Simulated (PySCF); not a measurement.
C2H6, triplet, at the geometry of the source list (a higher spin typed on purpose: for a closed-shell molecule this is an excited state); MP2/6-311G** run with PySCF.

Here is a job for PySCF.
```python
from pyscf import gto, scf, mp

mol = gto.Mole()
mol.atom = '''
    C    -0.75270000    0.10480000   -0.01340000
    C     0.75270000   -0.10480000    0.01340000
    H    -1.21990000   -0.55900000   -0.73750000
    H    -0.99280000    1.13000000   -0.28650000
    H    -1.18600000   -0.09780000    0.96360000
    H     0.99280000   -1.13000000    0.28650000
    H     1.21990000    0.55900000    0.73750000
    H     1.18600000    0.09780000   -0.96360000
'''
mol.basis = '6-311g**'
mol.spin = 2
mol.verbose = 4
mol.build()

mf = scf.UHF(mol)
mf.kernel()

pt = mp.MP2(mf, frozen=2)
pt.kernel()
print('E(MP2) = %.10f' % pt.e_tot)
mf.analyze()
```

Question: Write the output that PySCF gives for this input, abridged.

Answer: 
```
PySCF version 2.14.0

[INPUT] verbose = 4
[INPUT] num. atoms = 8
[INPUT] num. electrons = 18
[INPUT] charge = 0
[INPUT] spin (= nelec alpha-beta = 2S) = 2
[INPUT] symmetry False subgroup None
[INPUT] Mole.unit = angstrom
[INPUT] Symbol           X                Y                Z      unit          X                Y                Z       unit  Magmom
[...]
nuclear repulsion = 42.4558564949629
number of shells = 40
number of NR pGTOs = 110
number of NR cGTOs = 72
basis = 6-311g**
ecp = {}

******** <class 'pyscf.scf.uhf.UHF'> ********
method = UHF
initial guess = minao
damping factor = 0
level_shift factor = 0
DIIS = <class 'pyscf.scf.diis.CDIIS'>
diis_start_cycle = 1
diis_space = 8
diis_damp = 0
SCF conv_tol = 1e-09
SCF conv_tol_grad = None
SCF max_cycles = 50
direct_scf = True
direct_scf_tol = 1e-13
number electrons alpha = 10  beta = 8
Set gradient conv threshold to 3.16228e-05
init E= -79.3054625683596

cycle= 1 E= -78.8255587044008  delta_E= 0.48  |g|= 0.218  |ddm|= 5.68

cycle= 2 E= -78.8582809426982  delta_E= -0.0327  |g|= 0.0812  |ddm|= 0.53

cycle= 3 E= -78.8622581342264  delta_E= -0.00398  |g|= 0.0273  |ddm|= 0.305

cycle= 4 E= -78.8630892464251  delta_E= -0.000831  |g|= 0.00853  |ddm|= 0.151

cycle= 5 E= -78.8633228228139  delta_E= -0.000234  |g|= 0.00595  |ddm|= 0.0969

cycle= 6 E= -78.8635143916045  delta_E= -0.000192  |g|= 0.00583  |ddm|= 0.0633

cycle= 7 E= -78.8635560418599  delta_E= -4.17e-05  |g|= 0.00588  |ddm|= 0.00915

cycle= 8 E= -78.8627110064656  delta_E= 0.000845  |g|= 0.00494  |ddm|= 0.152

cycle= 9 E= -78.8622274931668  delta_E= 0.000484  |g|= 0.00447  |ddm|= 0.105

cycle= 10 E= -78.8620621735997  delta_E= 0.000165  |g|= 0.00273  |ddm|= 0.0512

cycle= 11 E= -78.8619375340998  delta_E= 0.000125  |g|= 0.00311  |ddm|= 0.0714

cycle= 12 E= -78.8619536537287  delta_E= -1.61e-05  |g|= 0.00218  |ddm|= 0.0095

cycle= 13 E= -78.8620000241233  delta_E= -4.64e-05  |g|= 0.00215  |ddm|= 0.0302

cycle= 14 E= -78.8620077430938  delta_E= -7.72e-06  |g|= 0.00197  |ddm|= 0.00482

cycle= 15 E= -78.8618958561907  delta_E= 0.000112  |g|= 0.00232  |ddm|= 0.0526

cycle= 16 E= -78.8616620170866  delta_E= 0.000234  |g|= 0.00216  |ddm|= 0.122

cycle= 17 E= -78.8616633249204  delta_E= -1.31e-06  |g|= 0.00226  |ddm|= 0.00514

cycle= 18 E= -78.8616626301046  delta_E= 6.95e-07  |g|= 0.00207  |ddm|= 0.00564

cycle= 19 E= -78.8616747753858  delta_E= -1.21e-05  |g|= 0.00184  |ddm|= 0.0117

cycle= 20 E= -78.8616360884238  delta_E= 3.87e-05  |g|= 0.00201  |ddm|= 0.0565

cycle= 21 E= -78.8616116179129  delta_E= 2.45e-05  |g|= 0.00267  |ddm|= 0.0209

cycle= 22 E= -78.8615641435481  delta_E= 4.75e-05  |g|= 0.0028  |ddm|= 0.0837

cycle= 23 E= -78.8615656164176  delta_E= -1.47e-06  |g|= 0.00195  |ddm|= 0.0151

cycle= 24 E= -78.8615617710671  delta_E= 3.85e-06  |g|= 0.000353  |ddm|= 0.0239

cycle= 25 E= -78.8615604103739  delta_E= 1.36e-06  |g|= 0.000337  |ddm|= 0.0197

cycle= 26 E= -78.8615605121605  delta_E= -1.02e-07  |g|= 6.4e-05  |ddm|= 0.0012

cycle= 27 E= -78.8615605120474  delta_E= 1.13e-10  |g|= 3.9e-05  |ddm|= 0.00105

cycle= 28 E= -78.8615605077524  delta_E= 4.3e-09  |g|= 1.36e-05  |ddm|= 0.00103

cycle= 29 E= -78.8615605075916  delta_E= 1.61e-10  |g|= 6.06e-06  |ddm|= 9.63e-05

Extra cycle  E= -78.8615605076706  delta_E= -7.9e-11  |g|= 4.27e-06  |ddm|= 3.72e-05
converged SCF energy = -78.8615605076706  <S^2> = 2.0165497  2S+1 = 3.0110129

******** <class 'pyscf.mp.ump2.UMP2'> ********
nocc = (np.int64(8), np.int64(6)), nmo = (70, 70)
frozen orbitals 2
E(UMP2) = -79.199064125475  E_corr = -0.337503617804336
E(SCS-UMP2) = -79.1977043033873  E_corr = -0.336143795716664
E_corr(same-spin) = -0.0794544757483144
E_corr(oppo-spin) = -0.258049142056022
E(MP2) = -79.1990641255
**** SCF Summaries ****
Total Energy =                         -78.861560507670646
Nuclear Repulsion Energy =              42.455856494962880
One-electron Energy =                 -187.932279453992379
Two-electron Energy =                   66.614862451358846
Two-electron Coulomb Energy =           78.895643762847655
DFT Exchange-Correlation Energy =      -12.280781311488809
**** MO energy ****
                             alpha | beta                alpha | beta
[...]
To work with the spin densities directly, `use mulliken_meta_spin()` only printing them here.

 ** Mulliken spin pop alpha/beta on meta-lowdin orthogonal AOs **
 ** Mulliken Spin Density (per AO)  **
spin_pop of  0 C 1s        0.00000
spin_pop of  0 C 2s        0.06887
spin_pop of  0 C 3s        0.00593
spin_pop of  0 C 4s        0.00003
spin_pop of  0 C 2px       0.03931
spin_pop of  0 C 2py      -0.01181
spin_pop of  0 C 2pz       0.19737
spin_pop of  0 C 3px       0.00839
spin_pop of  0 C 3py       0.00071
spin_pop of  0 C 3pz       0.00201
spin_pop of  0 C 4px       0.00066
spin_pop of  0 C 4py      -0.00007
spin_pop of  0 C 4pz       0.00008
spin_pop of  0 C 3dxy      0.00001
spin_pop of  0 C 3dyz      0.00040
spin_pop of  0 C 3dz^2     0.00096
spin_pop of  0 C 3dxz      0.00078
spin_pop of  0 C 3dx2-y2    0.00044
spin_pop of  1 C 1s        0.00000
spin_pop of  1 C 2s        0.06887
spin_pop of  1 C 3s        0.00593
spin_pop of  1 C 4s        0.00003
spin_pop of  1 C 2px       0.03931
spin_pop of  1 C 2py      -0.01181
spin_pop of  1 C 2pz       0.19737
spin_pop of  1 C 3px       0.00839
spin_pop of  1 C 3py       0.00071
spin_pop of  1 C 3pz       0.00201
spin_pop of  1 C 4px       0.00066
spin_pop of  1 C 4py      -0.00007
spin_pop of  1 C 4pz       0.00008
spin_pop of  1 C 3dxy      0.00001
spin_pop of  1 C 3dyz      0.00040
spin_pop of  1 C 3dz^2     0.00096
spin_pop of  1 C 3dxz      0.00078
spin_pop of  1 C 3dx2-y2    0.00044
spin_pop of  2 H 1s        0.11800
spin_pop of  2 H 2s        0.06933
spin_pop of  2 H 3s        0.00251
spin_pop of  2 H 2px       0.00029
spin_pop of  2 H 2py       0.00036
spin_pop of  2 H 2pz      -0.00006
spin_pop of  3 H 1s        0.11799
spin_pop of  3 H 2s        0.06933
spin_pop of  3 H 3s        0.00251
spin_pop of  3 H 2px       0.00033
spin_pop of  3 H 2py       0.00035
spin_pop of  3 H 2pz      -0.00010
spin_pop of  4 H 1s        0.21609
spin_pop of  4 H 2s        0.08372
spin_pop of  4 H 3s        0.00406
spin_pop of  4 H 2px       0.00064
spin_pop of  4 H 2py       0.00003
spin_pop of  4 H 2pz       0.00051
spin_pop of  5 H 1s        0.11799
spin_pop of  5 H 2s        0.06933
spin_pop of  5 H 3s        0.00251
spin_pop of  5 H 2px       0.00033
spin_pop of  5 H 2py       0.00035
spin_pop of  5 H 2pz      -0.00010
spin_pop of  6 H 1s        0.11800
spin_pop of  6 H 2s        0.06933
spin_pop of  6 H 3s        0.00251
spin_pop of  6 H 2px       0.00029
spin_pop of  6 H 2py       0.00036
spin_pop of  6 H 2pz      -0.00006
spin_pop of  7 H 1s        0.21609
spin_pop of  7 H 2s        0.08372
spin_pop of  7 H 3s        0.00406
spin_pop of  7 H 2px       0.00064
spin_pop of  7 H 2py       0.00003
spin_pop of  7 H 2pz       0.00051
 ** Mulliken Spin Density (per atom)  **
spin density of  0 C =      0.31409
spin density of  1 C =      0.31409
spin density of  2 H =      0.19044
spin density of  3 H =      0.19043
spin density of  4 H =      0.30504
spin density of  5 H =      0.19043
spin density of  6 H =      0.19044
spin density of  7 H =      0.30504
 ** Mulliken pop alpha/beta on meta-lowdin orthogonal AOs **
 ** Mulliken pop       alpha | beta **
In total            10.00000 | 8.00000
 ** Mulliken atomic charges   ( Nelec_alpha | Nelec_beta ) **
charge of  0C =     -0.25692  (     3.28551      2.97141 )
charge of  1C =     -0.25692  (     3.28551      2.97141 )
charge of  2H =      0.07179  (     0.55932      0.36889 )
charge of  3H =      0.07179  (     0.55932      0.36889 )
charge of  4H =      0.11334  (     0.59585      0.29081 )
charge of  5H =      0.07179  (     0.55932      0.36889 )
charge of  6H =      0.07179  (     0.55932      0.36889 )
charge of  7H =      0.11334  (     0.59585      0.29081 )
Dipole moment(X, Y, Z, Debye): -0.00000,  0.00000,  0.00000
```
